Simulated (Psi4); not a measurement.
# SiH2O2 (SMILES O[Si]O): HF/cc-pVTZ

Aim: the vertical ionisation energy of SiH2O2 at HF/cc-pVTZ, from 2 runs. 

Program for the calculation: Psi4 1.11.

4 further runs of the same task are left out: 4 set aside as unsound or not needed. Runs told in other sessions of the task aren't counted.

## 1. The structure to begin with

The species is SiH2O2 (5 atoms), meant as a singlet with charge 0. SMILES: `O[Si]O`. The shape is that of a PBE0-D4/def2-TZVP optimisation. This is one conformer, not always the lowest.

Bond lengths: O1–Si2 1.642 Å, Si2–O3 1.663 Å, O1–H4 0.964 Å, O3–H5 0.960 Å. Angles: O1–Si2–O3 99.4°, Si2–O1–H4 117.5°, Si2–O3–H5 116.1°.

## 2. The energy at HF/cc-pVTZ

Contents of calc.py:

```python
import psi4

psi4.set_memory('1600 MB')
psi4.set_num_threads(1)
psi4.set_output_file('psi4.out', False)

mol = psi4.geometry("""
O     -2.72725274    -0.19955508    -0.51967468
Si    -0.40062194    -1.49534028     1.07279752
O      1.95775627     0.35432365     0.12963521
H     -2.32795361     1.22624328    -1.58000001
H      3.59255834    -0.02475541     0.81900730
units bohr
symmetry c1
""")

psi4.set_options({
    'basis': 'cc-pVTZ',
    'puream': True,
    'scf_type': 'pk',
    'd_convergence': 0.0001,
    'e_convergence': 0.0001,
})

e_tot = psi4.energy("scf", molecule=mol)
print('E =', round(e_tot, 9))
```

The run is started by

```
python calc.py
```

psi4.out:

```text
[...]
  Running in c1 symmetry.
[...]
  Nuclear repulsion =  103.646253707904961
[...]
  Multiplicity = 1
[...]
  Nalpha       = 16
  Nbeta        = 16
[...]
    Number of basis functions: 122
[...]
   @RHF iter   1:  -439.82820679978539   -9.08077e-01   4.99507e-03 DIIS/ADIIS
[...]
   @RHF iter   5:  -439.96760736504905   -4.86127e-05   1.58487e-05 DIIS
[...]
    Orbital Energies [Eh]
    ---------------------
    Doubly Occupied:
       1A    -68.809576     2A    -20.566776     3A    -20.562238
       4A     -6.151637     5A     -4.254570     6A     -4.254354
       7A     -4.253399     8A     -1.362741     9A     -1.331538
      10A     -0.755483    11A     -0.709251    12A     -0.590262
      13A     -0.553043    14A     -0.551467    15A     -0.508125
      16A     -0.354651
[...]
  @RHF Final Energy:  -439.96760736504905
   => Energetics <=
    Nuclear Repulsion Energy =            103.6462537079049611
    One-Electron Energy =                -816.0884123076106107
    Two-Electron Energy =                 272.4745512346565874
    Total Energy =                       -439.9676073650490480
[...]
 Multipole Moments:
 ------------------------------------------------------------------------------------
     Multipole            Electronic (a.u.)      Nuclear  (a.u.)        Total (a.u.)
 ------------------------------------------------------------------------------------
 L = 1.  Multiply by 2.5417464519 to convert [e a0] to [Debye]
 Dipole X            :         -0.2991599            0.9827718            0.6836119
 Dipole Y            :         -0.9362498            1.2000747            0.2638250
 Dipole Z            :          0.6869858           -0.7406014           -0.0536157
 Magnitude           :                                                    0.7347132
[...]
```

On the terminal:

```text
E = -439.967607365
```

Wall time 6.3 s (1 thread of AMD EPYC 9B14 (Zen 4), shared host); peak memory 0.81 GiB.

## 3. The doublet cation, same level

Contents of calc.py:

```python
import psi4

psi4.set_memory(1600000000)
psi4.set_num_threads(1)
psi4.core.set_output_file('output.dat', False)

m = psi4.geometry("""
1 2
O     -2.72725274    -0.19955508    -0.51967468
Si    -0.40062194    -1.49534028     1.07279752
O      1.95775627     0.35432365     0.12963521
H     -2.32795361     1.22624328    -1.58000001
H      3.59255834    -0.02475541     0.81900730
units au
symmetry c1
""")

psi4.set_options({
    'basis': 'cc-pVTZ',
    'reference': 'uhf',
    'puream': True,
    'scf_type': 'pk',
    'd_convergence': 0.0001,
    'e_convergence': 0.0001,
    'maxiter': 100,
})

energy_value, wavefunction = psi4.energy("hf", return_wfn=True)
print(f'total energy {energy_value:.8f} hartree = {energy_value * 27.211386:.5f} eV')
```

The run is started by

```
python calc.py
```

output.dat:

```text
[...]
  Running in c1 symmetry.
[...]
  Nuclear repulsion =  103.646253707904961
[...]
  Multiplicity = 2
[...]
  Nalpha       = 16
  Nbeta        = 15
[...]
    Number of basis functions: 122
[...]
   @UHF iter   1:  -439.49075897236548   -5.70630e-01   4.89214e-03 ADIIS/DIIS
[...]
   @UHF iter   6:  -439.64869605720463   -6.09331e-05   3.05904e-05 DIIS
[...]
   @S^2 Observed:                7.579094399E-01
[...]
    Orbital Energies [Eh]
    ---------------------
    Alpha Occupied:
       1A    -69.171138     2A    -20.842474     3A    -20.814215
       4A     -6.507797     5A     -4.615113     6A     -4.610286
       7A     -4.607036     8A     -1.623938     9A     -1.583062
      10A     -1.023041    11A     -0.963832    12A     -0.865760
      13A     -0.802971    14A     -0.794797    15A     -0.750636
      16A     -0.725175
    Alpha Virtual:
      17A     -0.204615    18A     -0.118254    19A     -0.057853
      20A     -0.009411    21A      0.020431    22A      0.068292
      23A      0.132619    24A      0.162379    25A      0.170795
[...]
  @UHF Final Energy:  -439.64869605720463
   => Energetics <=
    Nuclear Repulsion Energy =            103.6462537079049611
    One-Electron Energy =                -806.9240173370818638
    Two-Electron Energy =                 263.6290675719722572
    Total Energy =                       -439.6486960572046314
  UHF NO Occupations:
  HONO-2 :   14  A 1.9994398
  HONO-1 :   15  A 1.9970918
  HONO-0 :   16  A 1.0000000
  LUNO+0 :   17  A 0.0029082
  LUNO+1 :   18  A 0.0005602
[...]
 Multipole Moments:
 ------------------------------------------------------------------------------------
     Multipole            Electronic (a.u.)      Nuclear  (a.u.)        Total (a.u.)
 ------------------------------------------------------------------------------------
 L = 1.  Multiply by 2.5417464519 to convert [e a0] to [Debye]
 Dipole X            :         -0.1958543            0.9827718            0.7869175
 Dipole Y            :         -2.0117821            1.2000747           -0.8117073
 Dipole Z            :          1.5807654           -0.7406014            0.8401639
 Magnitude           :                                                    1.4085394
[...]
```

On the terminal:

```text
total energy -439.64869606 hartree = -11963.45037 eV
```

Run time: 6.9 s. Hardware: 1 thread of AMD EPYC 9B14 (Zen 4), shared host; peak memory 0.81 GiB.

## 4. Summary of results

Level: HF/cc-pVTZ.

| quantity | value |
| --- | --- |
| singlet SiH2O2: total energy | -439.96761 Eh |
| singlet SiH2O2: dipole moment | 1.87 D |
| singlet SiH2O2: HOMO energy | -9.65 eV |
| singlet SiH2O2: LUMO energy | 2.12 eV |
| singlet SiH2O2: HOMO–LUMO gap | 11.77 eV |
| doublet cation: total energy | -439.64870 Eh |
| doublet cation: HOMO energy (highest over α and β) | -19.73 eV |
| doublet cation: LUMO energy (lowest over α and β) | -7.81 eV |
| doublet cation: ⟨S²⟩ | 0.758 |
| vertical ionisation energy (to the doublet cation) | 8.678 eV |

What this shows: Removing an electron at fixed nuclei costs 8.68 eV (837 kJ/mol). −ε(HOMO) before ionisation, 9.65 eV, is 0.97 eV above this ionisation energy.
